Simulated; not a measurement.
# Sn2 substitution

Start structure (C2H5F2 (charge -1), singlet), relaxed at PBE0-D4/def2-TZVPD:

```csv
atom,x (Å),y (Å),z (Å)
F1,-1.9964,-0.3908,-0.5976
C2,-0.7654,-0.4412,0.1112
C3,0.2615,0.4890,-0.4332
F4,2.3363,-0.0969,1.3470
H5,-0.4278,-1.4797,0.0604
H6,-1.0039,-0.2052,1.1515
H7,0.4965,0.2473,-1.4752
H8,1.1816,0.3499,0.2152
H9,-0.0823,1.5275,-0.3792
```

The step: [C₂H₅F ([CH3][CH2][F]) + F]⁻ → [C₂H₅F ([CH3][CH2][F]) + F]⁻; bonds formed: C2–F4; bonds broken: F1–C2. Program: an electronic-structure code. Basis: def2-TZVPPD and def2-QZVPPD. Cores are frozen in the correlated methods. Extrapolation: Hartree–Fock as exp(−7.88 √X), correlation as X^−2.97. Energies below are by CCSD(T) at an estimated basis limit (MP2 extrapolated from triple and quadruple zeta, plus CCSD(T) − MP2 in triple zeta).

(1) What are the electronic barrier and the energy of the step, from the start structure to the end structure? (To be estimated.)

The T1 diagnostic stays at or below 0.019.

## Answers

(1) The calculation gives: Barrier 71.7 kJ/mol; step energy 0.0 kJ/mol (both ends alike: a degenerate step); reverse barrier, their difference, 71.7 kJ/mol. Barrier and step energy count from the start structure, the reverse barrier from the end structure.

The saddle point: One imaginary mode of 514i cm⁻¹.
| pair | start (Å) | saddle (Å) | end (Å) |
| --- | --- | --- | --- |
| C2–F4 | 3.36 | 1.85 | 1.42 |
| F1–C2 | 1.42 | 1.86 | 3.36 |

Zero-point energy (harmonic, PBE0-D4): ZPE is 177.3 kJ/mol at the start and 176.0 kJ/mol at the saddle, so the barrier goes from 71.7 to 70.4 kJ/mol.

Labels in which every atom is bracketed show which atoms are joined, not bond orders.

For scale, one of the runs: CCSD(T)/def2-TZVPPD, 239 basis functions (an equivalent command: `dft run in.yaml --threads 4`). The run took 110 s on 4 CPU threads (shared host), with 4.9 GiB of host memory at its peak.
